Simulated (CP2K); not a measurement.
# SiHCl (SMILES [SiH]Cl) at PM3, part 2 of 2

CP2K 2026.2. Earlier steps stand in the parts before.

**3. The triplet**

mol.inp reads:

```
&force_eval
  method Quickstep
  &dft
    multiplicity 3
    unrestricted_kohn_sham T
    # Quickstep
    &qs
      method PM3
      eps_default 1.0E-10
      &se
        &coulomb
          cutoff [angstrom] 50
          rc_range [angstrom] 0
        &end coulomb
        &exchange
          cutoff [angstrom] 50
          rc_range [angstrom] 0
        &end exchange
      &end se
    &end qs
    &poisson
      periodic NONE
      poisson_solver ANALYTIC
    &end poisson
    # SCF settings
    &scf
      scf_guess ATOMIC
      eps_scf 1.0E-07
      max_scf 80
      added_mos 2
      &diagonalization
        algorithm STANDARD
      &end diagonalization
      &mixing
        method DIRECT_P_MIXING
        alpha 0.4
      &end mixing
    &end scf
    &print
      &moments
        periodic F
        reference COM
        max_moment 1
      &end moments
      &mo ON
        energies T
        occupation_numbers T
        ndigits 6
        &each
          qs_scf 0
        &end each
        add_last NUMERIC
      &end mo
      &hirshfeld OFF
      &end hirshfeld
    &end print
  &end dft
  # structure
  &subsys
    # vacuum box
    &cell
      abc 14 13.5 13.2
      periodic NONE
    &end cell
    &coord
      Si    -0.548300     0.570970    -0.233910
      Cl     1.275420     0.352820     0.736230
      H     -0.727130    -0.923790    -0.502320
    &end coord
    &topology
      &center_coordinates
      &end center_coordinates
    &end topology
  &end subsys
&end force_eval

&global
  project_name mol
  run_type ENERGY
  print_level MEDIUM
&end global
```

Started as:

```console
$ OMP_NUM_THREADS=1 cp2k.psmp -i mol.inp > mol.out 2>&1
```

Standard output:

```text
CP2K| version string:                                       CP2K version 2026.2
 CP2K| Input file name                                                   mol.inp

 GLOBAL| Basis set file name                                           BASIS_SET
 GLOBAL| Potential file name                                           POTENTIAL
 GLOBAL| Coordinate file name                                      __STD_INPUT__
 GLOBAL| Method name                                                        CP2K
 GLOBAL| Project name                                                        mol
 GLOBAL| Run type                                                         ENERGY
 GLOBAL| FFT library                                                       FFTW3
 GLOBAL| Diagonalization library                                       ScaLAPACK
 GLOBAL| Global print level                                               MEDIUM
 GLOBAL| Total number of message passing processes                             1
 GLOBAL| Number of threads for this process                                    1
 GLOBAL| CPU model name                                                  UNKNOWN

 CELL| Volume [angstrom^3]:                                          2494.800000
 CELL| Vector a [angstrom]:      14.000     0.000     0.000   |a| =    14.000000
 CELL| Vector b [angstrom]:       0.000    13.500     0.000   |b| =    13.500000
 CELL| Vector c [angstrom]:       0.000     0.000    13.200   |c| =    13.200000
 CELL| Angle (b,c), alpha [degree]:                                    90.000000
 CELL| Angle (a,c), beta  [degree]:                                    90.000000
 CELL| Angle (a,b), gamma [degree]:                                    90.000000
 CELL| Numerically orthorhombic:                                             YES
 CELL| Periodicity                                                          NONE

 GENERATE|  Preliminary Number of Bonds generated:                             0
 GENERATE|  Achieved consistency in connectivity generation.

                                   2008 - 2015

 SEMIEMPIRICAL|                             Coulomb Integral cutoff/taper values
 SEMIEMPIRICAL| Cutoff [a.u.]                                             94.486
 SEMIEMPIRICAL| Taper  [a.u.]                                             94.486
 SEMIEMPIRICAL| Range  [a.u.]                                              0.000

 SEMIEMPIRICAL|                            Exchange Integral cutoff/taper values
 SEMIEMPIRICAL| Cutoff [a.u.]                                             94.486
 SEMIEMPIRICAL| Taper  [a.u.]                                             94.486
 SEMIEMPIRICAL| Range  [a.u.]                                              0.000

 ATOMIC KIND INFORMATION

  1. Atomic kind: Si                                    Number of atoms:       1

     Orbital Basis Set                                            Silicon_STO-6G

       Number of orbital shell sets:                                           2
       Number of orbital shells:                                               2
       Number of primitive Cartesian functions:                               12
       Number of Cartesian basis functions:                                    4
       Number of spherical basis functions:                                    4
       Norm type:                                                              2

     AE Potential information for                                        Silicon
       Gaussian exponent of the core charge distribution:               1.623245
       Electronic configuration (s p d ...):                       2   2   0   0

  2. Atomic kind: Cl                                    Number of atoms:       1

     Orbital Basis Set                                           Chlorine_STO-6G

       Number of orbital shell sets:                                           2
       Number of orbital shells:                                               2
       Number of primitive Cartesian functions:                               12
       Number of Cartesian basis functions:                                    4
       Number of spherical basis functions:                                    4
       Norm type:                                                              2

     AE Potential information for                                       Chlorine
       Gaussian exponent of the core charge distribution:               2.040608
       Electronic configuration (s p d ...):                       2   5   0   0

  3. Atomic kind: H                                     Number of atoms:       1

     Orbital Basis Set                                           Hydrogen_STO-6G

       Number of orbital shell sets:                                           1
       Number of orbital shells:                                               1
       Number of primitive Cartesian functions:                                6
       Number of Cartesian basis functions:                                    1
       Number of spherical basis functions:                                    1
       Norm type:                                                              2

     AE Potential information for                                       Hydrogen
       Gaussian exponent of the core charge distribution:              12.500000
       Electronic configuration (s p d ...):                       1   0   0   0

 MOLECULE KIND INFORMATION

 All atoms are their own molecule, skipping detailed information

 TOTAL NUMBERS AND MAXIMUM NUMBERS

  Total number of            - Atomic kinds:                                   3
                             - Atoms:                                          3
                             - Shell sets:                                     5
                             - Shells:                                         5
                             - Primitive Cartesian functions:                 30
                             - Cartesian basis functions:                      9
                             - Spherical basis functions:                      9

  Maximum angular momentum of the orbital basis functions:                     1

 MODULE QUICKSTEP: ATOMIC COORDINATES IN ANGSTROM

   Atom Kind Element         X             Y             Z       Z(eff)     Mass
      1    1 Si   14      6.177555      7.497380      6.249135   4.0000  28.0855
      2    2 Cl   17      8.001275      7.279230      7.219275   7.0000  35.4530
      3    3 H     1      5.998725      6.002620      5.980725   1.0000   1.0079

 SCF PARAMETERS         Density guess:                                    ATOMIC
                        --------------------------------------------------------
                        max_scf:                                              80
                        max_scf_history:                                       0
                        max_diis:                                              4
                        --------------------------------------------------------
                        eps_scf:                                        1.00E-07
                        eps_scf_history:                                0.00E+00
                        eps_diis:                                       1.00E-01
                        eps_eigval:                                     1.00E-05
                        --------------------------------------------------------
                        level_shift [a.u.]:                             0.000000
                        added MOs                                         2    2
                        --------------------------------------------------------
                        Mixing method:                           DIRECT_P_MIXING
                        --------------------------------------------------------
                        No outer SCF

 PW_GRID| Information for grid number                                          1
 PW_GRID| Cutoff [a.u.]                                                      1.0
 PW_GRID| spherical cutoff:                                                   NO
 PW_GRID|   Bounds   1             -6       5                Points:          12
 PW_GRID|   Bounds   2             -6       5                Points:          12
 PW_GRID|   Bounds   3             -6       5                Points:          12
 PW_GRID| Volume element (a.u.^3)   9.743         Volume (a.u.^3)     16835.7451
 PW_GRID| Grid span                                                    FULLSPACE

 POISSON| Solver                                                        ANALYTIC
 POISSON| Periodicity                                                       NONE

 Extrapolation method: initial_guess

 Spin 1

 Number of electrons:                                                          7
 Number of occupied orbitals:                                                  7
 Number of molecular orbitals:                                                 9

 Spin 2

 Number of electrons:                                                          5
 Number of occupied orbitals:                                                  5
 Number of molecular orbitals:                                                 7

 Number of orbital functions:                                                  9
 Number of independent orbital functions:                                      9

 SCF WAVEFUNCTION OPTIMIZATION

  Step     Update method      Time    Convergence         Total energy    Change
  ------------------------------------------------------------------------------
     1 P_Mix/Diag. 0.40E+00    0.0     0.44648832       -13.4077240763 -1.34E+01
     2 P_Mix/Diag. 0.40E+00    0.0     0.26595127       -13.8689204993 -4.61E-01
     3 P_Mix/Diag. 0.40E+00    0.0     0.15734982       -14.2054302839 -3.37E-01
     4 P_Mix/Diag. 0.40E+00    0.0     0.09268386       -14.4303846887 -2.25E-01
     5 DIIS/Diag.  0.64E-02    0.0     0.11274504       -14.5743971492 -1.44E-01
     6 P_Mix/Diag. 0.40E+00    0.0     0.00905790       -14.8081280581 -2.34E-01
     7 DIIS/Diag.  0.91E-03    0.0     0.00778492       -14.8082012143 -7.32E-05
     8 DIIS/Diag.  0.22E-02    0.0     0.00310700       -14.8083904086 -1.89E-04
     9 DIIS/Diag.  0.23E-02    0.0     0.00241863       -14.8083501836  4.02E-05
    10 DIIS/Diag.  0.23E-02    0.0     0.00153223       -14.8083494227  7.61E-07
    11 DIIS/Diag.  0.22E-02    0.0     0.02737847       -14.8083667948 -1.74E-05
    12 DIIS/Diag.  0.37E-03    0.0     0.00367950       -14.8085689644 -2.02E-04
    13 DIIS/Diag.  0.29E-04    0.0     0.00015419       -14.8085726318 -3.67E-06
    14 DIIS/Diag.  0.16E-04    0.0     0.00005543       -14.8085726587 -2.69E-08
    15 DIIS/Diag.  0.82E-05    0.0     0.00003094       -14.8085726627 -3.96E-09
    16 DIIS/Diag.  0.45E-05    0.0     0.00002771       -14.8085726639 -1.21E-09
    17 DIIS/Diag.  0.29E-05    0.0     0.00001061       -14.8085726645 -5.76E-10
    18 DIIS/Diag.  0.23E-05    0.0     0.00000795       -14.8085726646 -1.50E-10
    19 DIIS/Diag.  0.17E-05    0.0     0.00001666       -14.8085726647 -7.26E-11
    20 DIIS/Diag.  0.37E-06    0.0     0.00000333       -14.8085726648 -7.70E-11
    21 DIIS/Diag.  0.14E-06    0.0     0.00000065       -14.8085726648 -4.17E-12
    22 DIIS/Diag.  0.85E-07    0.0     0.00000015       -14.8085726648 -4.76E-13
    23 DIIS/Diag.  0.66E-07    0.0     0.00000096       -14.8085726648 -9.24E-14
    24 DIIS/Diag.  0.83E-07    0.0     0.00000060       -14.8085726648  1.79E-13
    25 DIIS/Diag.  0.61E-07    0.0     0.00000011       -14.8085726648 -2.31E-13
    26 DIIS/Diag.  0.47E-07    0.0     0.00000004       -14.8085726648 -5.68E-14

  *** SCF run converged in    26 steps ***

  Core-core repulsion energy [eV]:                            207.44295122978568
  Core Hamiltonian energy [eV]:                              -599.23260947404140
  Two-electron integral energy [eV]:                          -22.34419380847815
  Electronic energy [eV]:                                    -610.40470637828059

  Total energy [eV]:                                         -402.96175514849483

  Atomic reference energy [eV]:                               404.27319954847985
  Heat of formation [kcal/mol]:                                30.24262871084879

 MO| ALPHA EIGENVALUES AND OCCUPATION NUMBERS
 MO|
 MO|  Index      Eigenvalue [a.u.]        Eigenvalue [eV]             Occupation
 MO|      1              -2.025959             -55.129159               1.000000
 MO|      2              -0.548033             -14.912731               1.000000
 MO|      3              -0.458935             -12.488251               1.000000
 MO|      4              -0.420870             -11.452464               1.000000
 MO|      5              -0.408070             -11.104142               1.000000
 MO|      6              -0.353765              -9.626426               1.000000
 MO|      7              -0.285817              -7.777466               1.000000
 MO|      8              -0.016499              -0.448949               0.000000
 MO|      9               0.035528               0.966753               0.000000
 MO| Sum:                                                               7.000000
 MO| E(Fermi):           -0.285817 a.u.         -7.777466 eV
 MO| Band gap:            0.269318 a.u.          7.328517 eV

 MO| BETA EIGENVALUES AND OCCUPATION NUMBERS
 MO|
 MO|  Index      Eigenvalue [a.u.]        Eigenvalue [eV]             Occupation
 MO|      1              -2.020190             -54.972164               1.000000
 MO|      2              -0.529493             -14.408233               1.000000
 MO|      3              -0.439767             -11.966661               1.000000
 MO|      4              -0.407899             -11.099486               1.000000
 MO|      5              -0.389774             -10.606286               1.000000
 MO|      6              -0.107546              -2.926465               0.000000
 MO|      7              -0.017720              -0.482181               0.000000
 MO| Sum:                                                               5.000000
 MO| E(Fermi):           -0.389774 a.u.        -10.606286 eV
 MO| Band gap:            0.282228 a.u.          7.679822 eV

 POPULATION ANALYSIS

 # Atom  Element  Kind  Atomic population (alpha,beta)   Net charge  Spin moment
      1     Si       1           2.798920     0.851226     0.349854     1.947694
      2     Cl       2           3.648925     3.605681    -0.254606     0.043245
      3     H        3           0.552155     0.543093    -0.095248     0.009062
 # Total charge and spin         7.000000     5.000000    -0.000000

 SE_DIPOLE| Dipole type                                             non-periodic
 SE_DIPOLE| Moment [a.u.]           0.73997955      -0.26850085       0.37306655
 SE_DIPOLE| Moment [Debye]          1.88084023      -0.68246101       0.94824050
 SE_DIPOLE| Derivative [a.u.]       0.00000000       0.00000000       0.00000000

 ENERGY| Total FORCE_EVAL ( QS ) energy [hartree]            -14.808572664760137

 MEMORY| Estimated peak process memory [MiB]                                 138

 -------------------------------------------------------------------------------
 ----                             MULTIGRID INFO                            ----
 -------------------------------------------------------------------------------
 total grid count     :           930              cutoff [a.u.]            1.00

 -------------------------------------------------------------------------------
 -                                                                             -
 -                                T I M I N G                                  -
 -                                                                             -
 -------------------------------------------------------------------------------
 SUBROUTINE                       CALLS  ASD         SELF TIME        TOTAL TIME
                                MAXIMUM       AVERAGE  MAXIMUM  AVERAGE  MAXIMUM
 CP2K                                 1  1.0    0.002    0.002    0.047    0.047
 qs_energies                          1  2.0    0.000    0.000    0.041    0.041
 scf_env_do_scf                       1  3.0    0.000    0.000    0.040    0.040
 scf_env_do_scf_inner_loop           26  4.0    0.001    0.001    0.040    0.040
 qs_scf_new_mos                      26  5.0    0.000    0.000    0.029    0.029
 calculate_dm_sparse                 52  6.0    0.000    0.000    0.020    0.020
 cp_dbcsr_plus_fm_fm_t               52  7.0    0.000    0.000    0.020    0.020
 dbcsr_multiply_generic              52  8.0    0.001    0.001    0.015    0.015
 make_m2s                           104  9.0    0.001    0.001    0.008    0.008
 qs_ks_update_qs_env                 26  5.0    0.000    0.000    0.008    0.008
 rebuild_ks_matrix                   26  6.0    0.000    0.000    0.007    0.007
 build_se_fock_matrix                26  7.0    0.000    0.000    0.007    0.007
 build_fock_matrix_coulomb           26  8.0    0.001    0.001    0.006    0.006
 dbcsr_finalize                     903 10.3    0.002    0.002    0.005    0.005
 copy_fm_to_dbcsr                   104  8.0    0.000    0.000    0.004    0.004
 -------------------------------------------------------------------------------

 -------------------------------------------------------------------------------
```

Wall time 0.26 s (1 thread of Arm Neoverse V2, shared host).

**4. What came out**

The summary covers parts 1 to 2.

At PM3:

| quantity | value |
| --- | --- |
| singlet: total energy | -14.83652 Eh |
| singlet: dipole moment | 1.49 D |
| singlet: HOMO energy | -8.49 eV |
| singlet: LUMO energy | -2.14 eV |
| singlet: HOMO–LUMO gap | 6.35 eV |
| singlet: heat of formation | 12.7 kcal/mol |
| triplet: total energy | -14.80857 Eh |
| triplet: dipole moment | 2.21 D |
| triplet: HOMO energy (highest over α and β) | -7.78 eV |
| triplet: LUMO energy (lowest over α and β) | -2.93 eV |
| triplet: heat of formation | 30.2 kcal/mol |
| vertical energy of the triplet above the singlet | 0.761 eV |

At this shape the triplet lies 0.76 eV (17.5 kcal/mol) above the singlet.
